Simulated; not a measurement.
# BN (boron nitride): levels of theory compared

We compute a comparison of 6 runs (UB2PLYP/6-31G, UB3LYP/3-21G, UBLYP/3-21G, UPBE/3-21G, UCCSD/3-21G, UCCSD(T)/6-31G) of BN (boron nitride). 

The calculation is run with an electronic-structure code.

### 1 The structure to begin with

The species is BN (2 atoms), meant as a triplet with charge 0. As SMILES, `B#N`. The N2–B1 distance was set to 1.973 Å, away from the relaxed value.

Bond lengths: B1–N2 1.973 Å.

### 2 A single-point energy at UB2PLYP/6-31G (run 1)

job.yaml reads:

```yaml
crystal:
  periodic: [false, false, false]
  atoms:
    - {symbol: B, position_ang: [-0.000000, -0.000000, -0.681250]}
    - {symbol: "N", position_ang: [0.000000, 0.000000, 1.291950]}
basis:
  gaussian: {orbitals: 6-31G}
hamiltonian: {xc: {name: B2PLYP}}
accuracy: high
correlation: {frozen_orbitals: {B: 1, "N": 1}}
magnetization: {spin_polarized: true, initial_magnetization: 2}
```

Run with:

```bash
$ dft run job.yaml --threads 1 --pin off --max-ram 3480MiB --events-out events.jsonl --progress --plain --runs-dir runs
```

Log:

```text
Warning: RAYON_NUM_THREADS=1 ignored (pool sized by the plan → 1); use --threads N
Functional definition: B2PLYP
  name "B2PLYP"
  parameter a = 0.53
  parameter c = 0.27
  exchange = (1 - a)*b88_x + a*exact_x
  correlation = (1 - c)*lyp_c + c*(mp2_os + mp2_ss)
419 factors; integrals over basis functions are off by at most 2.5e-9 eV
mean field evaluation 1: about -2149.0431 eV, gradient 2.4e1 eV
mean field evaluation 2: about -2149.0438 eV, gradient 2.4e1 eV
mean field evaluation 4: about -2153.2474 eV, gradient 2.9e0 eV
mean field evaluation 8: about -2153.5228 eV, gradient 1.1e0 eV
mean field evaluation 16: about -2153.8882 eV, gradient 1.3e0 eV
mean field evaluation 32: about -2154.3408 eV, gradient 8.4e-8 eV
mean field evaluation 64: about -2154.3299 eV, gradient 2.7e-1 eV
mean field evaluation 96: about -2154.2996 eV, gradient 1.5e0 eV
mean field -2154.34081464 eV, -79.1705646733 hartree, gradient 8.4e-8 eV, S^2 2.072712; 6 other end points of the search recorded, 0 dependent functions left out
2 core orbitals not correlated: weight in the atoms' cores, before any rotation towards them, 1.000 or more for the frozen orbitals, at most 0.000 for the correlated occupied ones
reference -2154.34082938 eV, -79.1705652150 hartree; 5, 3 occupied and 11, 13 virtual orbitals, 419 factors
second order -3.51583359 eV of doubles, -0.00000000 eV of singles
Total energy: -2155.29010445 eV, -79.2054504303 hartree
```

Wall time 1.9 s (1 thread of Intel Xeon 6975P-C (Granite Rapids), shared host).

### 3 A single-point energy at UB3LYP/3-21G (run 2)

run.yaml reads:

```yaml
crystal:
  periodic: [false, false, false]
  atoms:
    - {symbol: B, position_ang: [-0.000000, -0.000000, -0.681250]}
    - {symbol: "N", position_ang: [0.000000, 0.000000, 1.291950]}
basis:
  gaussian: {orbitals: 3-21G.json}
hamiltonian: {xc: {name: B3LYP}}
magnetization: {spin_polarized: true, initial_magnetization: 2}
accuracy: high
```

The basis set 3-21G is read from a file made from the Basis Set Exchange's data (not shown).

Run with:

```bash
$ dft run run.yaml --threads 1 --pin off --max-ram 3480MiB --events-out events.jsonl --progress --plain --runs-dir runs
```

Log:

```text
Warning: RAYON_NUM_THREADS=1 ignored (pool sized by the plan → 1); use --threads N
Functional definition: B3LYP
  name "B3LYP"
  parameter a0 = 0.2
  parameter ax = 0.72
  parameter ac = 0.81
  exchange = (1 - a0 - ax)*slater_x + ax*b88_x + a0*exact_x
  correlation = (1 - ac)*vwn_rpa_c + ac*lyp_c
384 factors; integrals over basis functions are off by at most 2.9e-9 eV
mean field evaluation 1: about -2141.9114 eV, gradient 2.5e1 eV
mean field evaluation 2: about -2065.7817 eV, gradient 9.1e1 eV
mean field evaluation 4: about -2145.9681 eV, gradient 1.6e0 eV
mean field evaluation 8: about -2146.0845 eV, gradient 9.1e-1 eV
mean field evaluation 16: about -2146.2531 eV, gradient 9.0e-1 eV
mean field evaluation 32: about -2145.4691 eV, gradient 5.6e0 eV
mean field -2146.65511417 eV, -78.8881203907 hartree, gradient 1.9e-8 eV, S^2 2.018803; 4 other end points of the search recorded, 0 dependent functions left out
reference -2146.65513703 eV, -78.8881212307 hartree; 7, 5 occupied and 11, 13 virtual orbitals, 384 factors
Total energy: -2146.65513703 eV, -78.8881212307 hartree
```

Run time: 0.84 s. Hardware: 1 thread of Intel Xeon 6975P-C (Granite Rapids), shared host.

Run 3 isn't shown in full; the table further down has it.

### 4 A single-point energy at UPBE/3-21G (run 4)

job.yaml reads:

```yaml
crystal:
  periodic: [false, false, false]
  atoms:
    - {symbol: B, position_ang: [-0.000000, -0.000000, -0.681250]}
    - {symbol: N, position_ang: [0.000000, 0.000000, 1.291950]}
basis:
  gaussian:
    orbitals: 3-21G.json
magnetization:
  spin_polarized: true
  initial_magnetization: 2
hamiltonian:
  xc: pbe
accuracy: high
```

The basis set 3-21G is read from a file made from the Basis Set Exchange's data (not shown).

Run with:

```bash
$ dft run job.yaml --threads 1 --pin off --max-ram 3480MiB --events-out events.jsonl --progress --plain --runs-dir runs
```

Log:

```text
Warning: RAYON_NUM_THREADS=1 ignored (pool sized by the plan → 1); use --threads N
Functional definition: PBE
  name "PBE"
  parameter kappa = 0.804
  parameter beta = 0.06672455060314922
  exchange = pbe_x(kappa = kappa, mu = beta*pi^2/3)
  correlation = pbe_c(beta = beta)
384 factors; integrals over basis functions are off by at most 2.9e-9 eV
mean field evaluation 1: about -2138.7396 eV, gradient 2.6e1 eV
mean field evaluation 2: about -2040.8172 eV, gradient 9.6e1 eV
mean field evaluation 4: about -2143.5882 eV, gradient 2.2e0 eV
mean field evaluation 8: about -2143.6264 eV, gradient 9.8e-2 eV
mean field evaluation 16: about -2143.6265 eV, gradient 1.7e-5 eV
mean field evaluation 32: about -2143.2175 eV, gradient 4.5e-1 eV
mean field -2143.62646322 eV, -78.7768195213 hartree, gradient 8.4e-9 eV, S^2 2.011583; 5 other end points of the search recorded, 0 dependent functions left out
reference -2143.62646485 eV, -78.7768195812 hartree; 7, 5 occupied and 11, 13 virtual orbitals, 384 factors
Total energy: -2143.62646485 eV, -78.7768195812 hartree
```

Run time: 0.95 s. Hardware: 1 thread of Intel Xeon 6975P-C (Granite Rapids), shared host.

Run 5 isn't shown in full; the table further down has it.

### 5 A single-point energy at UCCSD(T)/6-31G (run 6)

input.yaml reads:

```yaml
basis:
  gaussian: {orbitals: 6-31G}
crystal:
  periodic: [false, false, false]
  atoms:
    - {symbol: B, position_ang: [-0.000000, -0.000000, -0.681250]}
    - {symbol: N, position_ang: [0.000000, 0.000000, 1.291950]}
magnetization: {spin_polarized: true, initial_magnetization: 2}
correlation: {method: ccsd_t, frozen_orbitals: {B: 1, "N": 1}}
accuracy: high
scf: {omitted_lower_state_checks: [cluster_reference, increment]}
```

Run with:

```bash
$ dft run input.yaml --threads 1 --pin off --max-ram 3480MiB --events-out events.jsonl --progress --plain --runs-dir runs
```

Log:

```text
Warning: RAYON_NUM_THREADS=1 ignored (pool sized by the plan → 1); use --threads N
[... 19 lines left out ...]
2 core orbitals not correlated: weight in the atoms' cores, before any rotation towards them, 1.000 or more for the frozen orbitals, at most 0.000 for the correlated occupied ones
[... 51 lines left out ...]
Total energy: -2150.55759470 eV, -79.0315339048 hartree
Checks for a lower state left out: cluster_reference, increment
```

It took 0.71 s on 1 thread of Intel Xeon 6975P-C (Granite Rapids), shared host.

### 6 The series

```
run           level  frozen core orbitals  energy (Eh)   ⟨S²⟩  wall time
  1   UB2PLYP/6-31G                     2   -79.205450  2.073      1.9 s
  2    UB3LYP/3-21G                     –   -78.888121  2.019     0.84 s
  3     UBLYP/3-21G                     –   -78.869322  2.011     0.87 s
  4      UPBE/3-21G                     –   -78.776820  2.012     0.95 s
  5     UCCSD/3-21G                     2   -78.614561  2.502     0.42 s
  6  UCCSD(T)/6-31G                     2   -79.031534  2.502     0.71 s
```

### 7 Summary of results

| quantity | value |
| --- | --- |
| run 6: total energy | -79.03153 Eh |
| run 6: correlation energy (2 core orbitals frozen) | -124.9 mEh |
| run 6: (T) correction | -2.80 mEh |
| run 6: ⟨S²⟩ of the reference determinant | 2.502 |
| run 6: T1 diagnostic | 0.122 |

Totals of different functionals can't be ranked against each other. In runs 5, 6 the T1 diagnostic is large, so a single reference may not serve. Spin contamination of the reference: run 6 ⟨S²⟩ = 2.50, run 5 ⟨S²⟩ = 2.50. All runs together took 5.7 s, the longest 1.9 s.
